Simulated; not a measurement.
System: K₃Sb (Fm-3m, No. 225; cell taken from a computed entry). Method: HSE06 (PAW).

Settings: plane-wave cutoff 460 eV, 6×6×6 k mesh, Fermi–Dirac smearing 0.01 eV, scalar-relativistic PAW data made under PBE.

Cell (relaxed with PBEsol):

```cif
data_K12Sb4
_chemical_formula_sum 'K12 Sb4'
_space_group_name_H-M_alt 'Fm-3m'
_space_group_IT_number 225
_space_group_name_Hall '-F 4 2 3'
_cell_length_a 8.38883
_cell_length_b 8.38883
_cell_length_c 8.38883
_cell_angle_alpha 90.000
_cell_angle_beta 90.000
_cell_angle_gamma 90.000
loop_
_atom_site_label
_atom_site_type_symbol
_atom_site_symmetry_multiplicity
_atom_site_Wyckoff_symbol
_atom_site_fract_x
_atom_site_fract_y
_atom_site_fract_z
_atom_site_occupancy
K1 K 4 b 0.50000 0.50000 0.50000 1
K2 K 8 c 0.25000 0.25000 0.25000 1
Sb1 Sb 4 a 0.00000 0.00000 0.00000 1
```
(The calculation used a cell of 4 atoms; values per cell refer to that cell.)

Predict the band gap.


band gap: 1.46 eV (on the SCF k mesh)

Note: cell and atoms aren't relaxed at this level (pressure 0.6 GPa).

Spin–orbit coupling is not included; with these elements it can move the gap by several tenths of an eV or more.

The computed numbers hold no vibrational or temperature effects.
